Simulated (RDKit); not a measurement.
# CH5NO2 (SMILES NC(O)O): levels of theory compared

Aim: a comparison of 3 runs (MMFF94, UFF, extended Hückel) of CH5NO2. 

The results are computed with RDKit 2026.09.1.

2 further runs of the same task are left out: 2 set aside as unsound or not needed.

## 1. The system as given

CH5NO2 has 9 atoms, charge 0, and is taken as a singlet. SMILES: `NC(O)O`. The coordinates come from a GFN2-xTB relaxation. This is one conformer, not always the lowest.

Bond lengths: N1–C2 1.428 Å, C2–O3 1.413 Å, C2–O4 1.385 Å, N1–H5 1.016 Å, N1–H6 1.011 Å, C2–H7 1.101 Å, O3–H8 0.963 Å, O4–H9 0.965 Å. Some angles: N1–C2–O3 109.4°, N1–C2–O4 111.3°, O3–C2–O4 110.8°, N1–C2–H7 109.3°, O3–C2–H7 110.4°, O4–C2–H7 105.6°, C2–N1–H5 109.5°, C2–N1–H6 110.9°, C2–O3–H8 109.5°, C2–O4–H9 109.1°.

## 2. The energy at MMFF94 (run 1)

Contents of mol.xyz:

```xyz
9

N     -0.133780     1.174400    -0.312190
C      0.345240    -0.082250     0.168940
O      0.071710    -1.085540    -0.788080
O     -0.222180    -0.401590     1.391120
H     -1.081360     1.064830    -0.661270
H      0.439850     1.511590    -1.073610
H      1.427990    -0.012530     0.353670
H      0.322980    -1.945140    -0.433760
H     -1.170450    -0.223770     1.355190
```

Contents of job.py:

```python
import json
import numpy as np
from rdkit import Chem
from rdkit.Chem import AllChem
from rdkit.Chem import rdDetermineBonds

mol = Chem.MolFromXYZFile("mol.xyz")
rdDetermineBonds.DetermineBonds(mol, charge=0)
print("perceived SMILES:", Chem.MolToSmiles(Chem.RemoveHs(mol)))
symbols = [a.GetSymbol() for a in mol.GetAtoms()]
start = mol.GetConformer().GetPositions().copy()

props = AllChem.MMFFGetMoleculeProperties(mol, mmffVariant="MMFF94")
ff = AllChem.MMFFGetMoleculeForceField(mol, props)
e = ff.CalcEnergy()
g = np.array(ff.CalcGrad()).reshape(-1, 3)
print(f"MMFF94 energy {e:.5f} kcal/mol, gradient norm {np.linalg.norm(g):.4f} kcal/mol/angstrom")
print("atom  type  charge   gradient")
for i, a in enumerate(symbols):
    print(f"{a:<2}{i + 1:<3} {props.GetMMFFAtomType(i):4d} {props.GetMMFFPartialCharge(i):8.4f}  " + " ".join(f"{c:9.4f}" for c in g[i]))
names = ["Bond", "Angle", "StretchBend", "Oop", "Torsion", "VdW", "Ele"]
terms = []
for name in names:
    for other in names:
        getattr(props, f"SetMMFF{other}Term")(other == name)
    terms.append(AllChem.MMFFGetMoleculeForceField(mol, props).CalcEnergy())
    print(f"{name:<12} {terms[-1]:11.5f} kcal/mol")
json.dump(dict(symbols=symbols, start=start.tolist(), energy=e, gradient=g.tolist(), charges_other=[props.GetMMFFPartialCharge(i) for i in range(len(symbols))], atom_types=[str(props.GetMMFFAtomType(i)) for i in range(len(symbols))], energy_term_names=names, energy_terms=terms), open("results.json", "w"))
```

Command:

```console
$ python job.py
```

Log:

```text
perceived SMILES: NC(O)O
MMFF94 energy -134.86944 kcal/mol, gradient norm 46.9049 kcal/mol/angstrom
atom  type  charge   gradient
N 1      8  -0.9900    10.4054   -0.3525  -16.6220
C 2      1   0.8300   -16.2271    4.2706   12.3485
O 3      6  -0.6800     9.6616  -21.6066    0.3132
O 4      6  -0.6800     7.5012   11.8557   -8.6593
H 5     23   0.3600    -4.1867    4.0145    2.9324
H 6     23   0.3600    -1.3974    6.1697    5.1588
H 7      5   0.0000     2.9338    3.1735    8.1614
H 8     21   0.4000    -8.2869    0.4062  -12.2225
H 9     21   0.4000    -0.4040   -7.9312    8.5895
Bond             0.75582 kcal/mol
Angle            0.87359 kcal/mol
StretchBend      0.09864 kcal/mol
Oop              0.00000 kcal/mol
Torsion         -3.84902 kcal/mol
VdW             -0.09485 kcal/mol
Ele           -132.65361 kcal/mol
```

Run time: 0.2 s. Hardware: 1 thread of Arm Neoverse V1, shared host.

## 3. The energy at UFF (run 2)

mol.xyz is that of step 2.

Contents of ff.py:

```python
# UFF energy with RDKit
import json
import numpy as np
from rdkit import Chem
from rdkit.Chem import AllChem
from rdkit.Chem import rdDetermineBonds

m = Chem.MolFromXYZFile("mol.xyz")
rdDetermineBonds.DetermineBonds(m, charge=0)
print("perceived SMILES:", Chem.MolToSmiles(Chem.RemoveHs(m)))
symbols = [a.GetSymbol() for a in m.GetAtoms()]
start = m.GetConformer().GetPositions().copy()

ff = AllChem.UFFGetMoleculeForceField(m)
e = ff.CalcEnergy()
g = np.array(ff.CalcGrad()).reshape(-1, 3)
print(f"UFF energy {e:.5f} kcal/mol, gradient norm {np.linalg.norm(g):.4f} kcal/mol/angstrom")
json.dump(dict(symbols=symbols, start=start.tolist(), energy=e, gradient=g.tolist()), open("results.json", "w"))
```

Command:

```console
$ python ff.py
```

Log:

```text
perceived SMILES: NC(O)O
UFF energy 8.44380 kcal/mol, gradient norm 108.3690 kcal/mol/angstrom
```

Wall time 0.2 s (1 thread of Arm Neoverse V1, shared host).

## 4. The charge distribution at extended Hückel (run 3)

mol.xyz is that of step 3.

Contents of run.py:

```python
# eht eht with RDKit
import json
import numpy as np
from rdkit import Chem
from rdkit.Chem import AllChem
from rdkit.Chem import rdDetermineBonds
from rdkit.Chem import rdEHTTools

mol = Chem.MolFromXYZFile("mol.xyz")
symbols = [a.GetSymbol() for a in mol.GetAtoms()]
start = mol.GetConformer().GetPositions().copy()

ok, res = rdEHTTools.RunMol(mol, keepOverlapAndHamiltonianMatrices=True)
if not ok:
    raise RuntimeError("the extended Hueckel run failed")
eps = np.array(res.GetOrbitalEnergies())
nel = res.numElectrons
homo = (nel + 1) // 2 - 1
print(f"{res.numOrbitals} orbitals, {nel} valence electrons, sum of one-electron energies {res.totalEnergy:.4f} eV")
for i in range(max(0, homo - 5), min(len(eps), homo + 4)):
    print(f"{i + 1:4d} {eps[i]:10.4f} eV", "(HOMO)" if i == homo else "(LUMO)" if i == homo + 1 else "")
q = np.array(res.GetAtomicCharges())
print("Mulliken charges:", " ".join(f"{a}{i + 1}={c:+.3f}" for i, (a, c) in enumerate(zip(symbols, q))))
op = res.GetReducedOverlapPopulationMatrix()
pairs = [(k, i, op[i * (i + 1) // 2 + k]) for i in range(len(symbols)) for k in range(i) if abs(op[i * (i + 1) // 2 + k]) > 0.1]
print("reduced overlap populations above 0.1")
for k, i, p in pairs:
    print(f"  {symbols[k]}{k + 1}-{symbols[i]}{i + 1} {p:7.3f}")
json.dump(dict(symbols=symbols, start=start.tolist(), energy=res.totalEnergy * 23.060548, homo=eps[homo], lumo=eps[homo + 1] if homo + 1 < len(eps) else None, orbital_energies=eps.round(4).tolist(), charges_mulliken=q.tolist(), bond_orders=[[k + 1, i + 1, round(p, 4)] for k, i, p in pairs], nel=nel), open("results.json", "w"))
```

Command:

```console
$ python run.py
```

Log:

```text
!!! Warning !!! Distance between atoms 8 and 3 (0.963115 A) is suspicious.
!!! Warning !!! Distance between atoms 9 and 4 (0.965467 A) is suspicious.
21 orbitals, 26 valence electrons, sum of one-electron energies -511.3249 eV
   8   -15.6170 eV
   9   -15.4125 eV
  10   -14.6054 eV
  11   -14.4748 eV
  12   -14.1411 eV
  13   -13.4370 eV (HOMO)
  14    -0.4564 eV (LUMO)
  15    -0.0994 eV
  16     2.1015 eV
Mulliken charges: N1=-0.690 C2=+1.081 O3=-0.852 O4=-0.831 H5=+0.234 H6=+0.235 H7=-0.023 H8=+0.424 H9=+0.422
reduced overlap populations above 0.1
  N1-C2   0.733
  C2-O3   0.575
  C2-O4   0.602
  N1-H5   0.720
  N1-H6   0.725
  C2-H7   0.805
  O3-H8   0.614
  O4-H9   0.613
```

Run time: 0.18 s. Hardware: 1 thread of Arm Neoverse V1, shared host.

Atomic charges (e):

| atom | Mulliken |
| --- | --- |
| N1 | -0.690 |
| C2 | +1.081 |
| O3 | -0.852 |
| O4 | -0.831 |
| H5 | +0.234 |
| H6 | +0.235 |
| H7 | -0.023 |
| H8 | +0.424 |
| H9 | +0.422 |

## 5. All runs side by side

| run | level | task | energy (Eh) | largest force (eV/Å) | wall time |
| --- | --- | --- | --- | --- | --- |
| 1 | MMFF94 | energy | -0.214928 | 1.026 | 0.2 s |
| 2 | UFF | energy | 0.013456 | 2.227 | 0.2 s |
| 3 | extended Hückel | properties | -18.790844 | – | 0.18 s |

## 6. Results

```
                      quantity         value
run 3: sum of orbital energies  -18.79084 Eh
            run 3: HOMO energy     -13.44 eV
            run 3: LUMO energy      -0.46 eV
          run 3: HOMO–LUMO gap      12.98 eV
```

**Reading.** Force-field and semi-empirical energies have zeros of their own, so their totals don't compare. All runs together took 0.58 s, the longest 0.2 s.
